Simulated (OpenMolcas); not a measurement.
# doublet [S2]+ at 6 levels

Aim: a comparison of 6 runs (UB3LYP/6-31G*, UB3LYP/cc-pVTZ, UBHLYP/cc-pVTZ, UPBE/cc-pVTZ, UPBE0/cc-pVTZ) of doublet [S2]+. 

Program for the calculation: OpenMolcas 26.06.

4 further runs of the same task are left out: 3 that didn't finish, 1 set aside as unsound or not needed.

### 1 The system as given

[S2]+: 2 atoms, total charge +1, spin state doublet. SMILES of the parent species: `S=S`. The bond length is the one measured for the parent species. That shape belongs to the parent species and isn't relaxed for this state.

Bond lengths: S1–S2 1.889 Å.

### 2 A single-point energy at UB3LYP/6-31G(d) (spherical functions) (run 1)

Input file run.inp:

```
* S2 Kohn-Sham DFT
&GATEWAY
BasLib=$CurrDir
BasisSet
S.6-31Gs....
S1 0.000000 0.000000 0.000000 angstrom
S2 0.000000 0.000000 1.889200 angstrom
End of Basis
&SEWARD
GridInput
Grid=UltraFine
End of Grid
&SCF
UHF
Charge=1
Spin=2
KSDFT=B3LYP
Thresholds=1e-10 1e-07 1e-07 1e-05
PrOrbitals=0
```

The basis set 6-31G* is read from a file made from the Basis Set Exchange's data (not shown).

Command:

```console
$ export MOLCAS_MEM=1860
$ pymolcas run.inp > run.log
```

The program printed:

```text
--- Start Module: gateway ---
[...]
--- Stop Module: gateway /rc=_RC_ALL_IS_WELL_ ---
--- Start Module: seward ---
[...]
      Basis functions           36
--- Stop Module: seward /rc=_RC_ALL_IS_WELL_ ---
[...]
--- Start Module: scf ---
[...]
       Convergence after  21 Iterations
[...]
::    Total KS-DFT energy                            -796.0001194474
[...]
      Total spin, S                                     0.5012195632
[...]
      Total electronic charge=   31.000000
      Total            charge=    1.000000
[...]
      Dipole Moment (debye):
      Origin of the operator (angstrom)=    0.0000    0.0000    0.9446
                   X= -7.2830E-16               Y=  5.3447E-17               Z= -7.9545E-09           Total=  7.9545E-09
      Center of Charge (angstrom)
[...]
--- Stop Module: scf /rc=_RC_ALL_IS_WELL_ ---
[...]
```

Wall time 13 s (1 thread of Arm Neoverse N1, shared host); peak memory 0.37 GiB.

### 3 A single-point energy at UB3LYP/6-31G(d) (Cartesian functions) (run 2)

Input file job.inp:

```
* S2 Kohn-Sham DFT
>>> EXPORT MOLCAS_PRINT=2

&gateway
 baslib = $CurrDir
 basisset
 S.6-31Gs....
 S1 0.000000 0.000000 0.000000 angstrom
 S2 0.000000 0.000000 1.889200 angstrom
 End of Basis

&seward
 gridinput
 Grid=UltraFine
 End of Grid

&scf
 uhf
 charge = 1
 spin = 2
 ksdft = B3LYP
 thresholds = 1e-10 1e-07 1e-07 1e-05
 prorbitals = 1 2
```

The basis set 6-31G* is read from a file made from the Basis Set Exchange's data (not shown).

Command:

```console
$ export MOLCAS_MEM=1860
$ pymolcas job.inp > job.log
```

The program printed:

```text
--- Start Module: gateway ---
[...]
--- Stop Module: gateway /rc=_RC_ALL_IS_WELL_ ---
--- Start Module: seward ---
[...]
      Basis functions           38
--- Stop Module: seward /rc=_RC_ALL_IS_WELL_ ---
[...]
--- Start Module: scf ---
[...]
       Convergence after  21 Iterations
[...]
::    Total KS-DFT energy                            -796.0060434486
[...]
      Total spin, S                                     0.5012178137
[...]
      Total electronic charge=   31.000000
      Total            charge=    1.000000
[...]
      Dipole Moment (debye):
      Origin of the operator (angstrom)=    0.0000    0.0000    0.9446
                   X= -1.1038E-15               Y=  6.2895E-16               Z=  2.8515E-08           Total=  2.8515E-08
      Center of Charge (angstrom)
[...]
--- Stop Module: scf /rc=_RC_ALL_IS_WELL_ ---
[...]
```

Run time: 13 s. Hardware: 1 thread of Arm Neoverse N1, shared host; peak memory 0.37 GiB.

Run 3 isn't shown in full; the table further down has it.

### 4 The energy at UBHLYP/cc-pVTZ (run 4)

Input file mol.input:

```
* S2 Kohn-Sham DFT

&GATEWAY
  BasLib=$CurrDir
  Coord
  2
  bohr
  S      0.00000000     0.00000000     0.00000000
  S      0.00000000     0.00000000     3.57007059
  Basis=cc-pVTZ
  Group=NoSym

&SEWARD
  GridInput
  Grid=UltraFine
  End of Grid

&SCF
  UHF
  Charge=1
  Spin=2
  KSDFT=HYB_GGA_XC_BHANDHLYP
  Thresholds=1e-10 1e-07 1e-07 1e-05
  PrOrbitals=1 2
```

The basis set cc-pVTZ is read from a file made from the Basis Set Exchange's data (not shown).

Command:

```console
$ export MOLCAS_MEM=1860
$ pymolcas mol.input > mol.log
```

The program printed:

```text
--- Start Module: gateway ---
[...]
--- Stop Module: gateway /rc=_RC_ALL_IS_WELL_ ---
--- Start Module: seward ---
[...]
      Basis functions           68
--- Stop Module: seward /rc=_RC_ALL_IS_WELL_ ---
[...]
--- Start Module: scf ---
[...]
       Convergence after  21 Iterations
[...]
::    Total KS-DFT energy                            -796.0422981085
[...]
      Total spin, S                                     0.5049873493
[...]
      Total electronic charge=   31.000000
      Total            charge=    1.000000
[...]
      Dipole Moment (debye):
      Origin of the operator (angstrom)=    0.0000    0.0000    0.9446
                   X= -4.6032E-15               Y=  3.2539E-15               Z=  1.8919E-07           Total=  1.8919E-07
      Center of Charge (angstrom)
[...]
--- Stop Module: scf /rc=_RC_ALL_IS_WELL_ ---
[...]
```

It took 25 s on 1 thread of Arm Neoverse N1, shared host; peak memory 0.41 GiB.

Run 5 isn't shown in full; the table further down has it.

### 5 A single-point energy at UPBE0/cc-pVTZ (run 6)

Input file job.input:

```
* S2 Kohn-Sham DFT
>>> EXPORT MOLCAS_PRINT=2
&GATEWAY
BASLIB=$CurrDir
BASISSET
S.cc-pVTZ....
S1 0.000000 0.000000 0.000000 angstrom
S2 0.000000 0.000000 1.889200 angstrom
End of Basis
&SEWARD
GRIDINPUT
Grid=UltraFine
End of Grid
&SCF
UHF
CHARGE=1
SPIN=2
KSDFT=PBE0
THRESHOLDS=1e-10 1e-07 1e-07 1e-05
PRORBITALS=1 1
```

The basis set cc-pVTZ is read from a file made from the Basis Set Exchange's data (not shown).

Command:

```console
$ export MOLCAS_MEM=1860
$ pymolcas job.input > job.log
```

The program printed:

```text
--- Start Module: gateway ---
[...]
--- Stop Module: gateway /rc=_RC_ALL_IS_WELL_ ---
--- Start Module: seward ---
[...]
      Basis functions           68
--- Stop Module: seward /rc=_RC_ALL_IS_WELL_ ---
[...]
--- Start Module: scf ---
[...]
       Convergence after  23 Iterations
[...]
::    Total KS-DFT energy                            -795.7702240628
[...]
      Total spin, S                                     0.5029253357
[...]
      Total electronic charge=   31.000000
      Total            charge=    1.000000
[...]
      Dipole Moment (debye):
      Origin of the operator (angstrom)=    0.0000    0.0000    0.9446
                   X=  7.1020E-16               Y=  3.4371E-15               Z=  1.4079E-08           Total=  1.4079E-08
      Center of Charge (angstrom)
[...]
--- Stop Module: scf /rc=_RC_ALL_IS_WELL_ ---
[...]
```

Wall time 28 s (1 thread of Arm Neoverse N1, shared host); peak memory 0.41 GiB.

### 6 Overview of the runs

```
run                                level  Cartesian functions  energy (Eh)  HOMO energy (eV)  LUMO energy (eV)   ⟨S²⟩  wall time
  1  UB3LYP/6-31G* (spherical functions)                   no  -796.000119            -14.40            -12.61  0.752       13 s
  2  UB3LYP/6-31G* (Cartesian functions)                  yes  -796.006043            -14.40            -12.61  0.752       13 s
  3                       UB3LYP/cc-pVTZ                   no  -796.084572            -14.33            -12.48  0.755       30 s
  4                       UBHLYP/cc-pVTZ                   no  -796.042298            -15.86            -11.28  0.760       25 s
  5                         UPBE/cc-pVTZ                   no  -795.720160            -13.26            -13.19  0.753       38 s
  6                        UPBE0/cc-pVTZ                   no  -795.770224            -14.65            -12.33  0.756       28 s
```

### 7 Results

```
                                 quantity          value
                      run 6: total energy  -795.77022 Eh
run 6: HOMO energy (highest over α and β)      -14.65 eV
 run 6: LUMO energy (lowest over α and β)      -12.33 eV
                              run 6: ⟨S²⟩          0.756
```

In words: Totals of different functionals can't be ranked against each other. All runs together took 2.4 min, the longest 38 s.
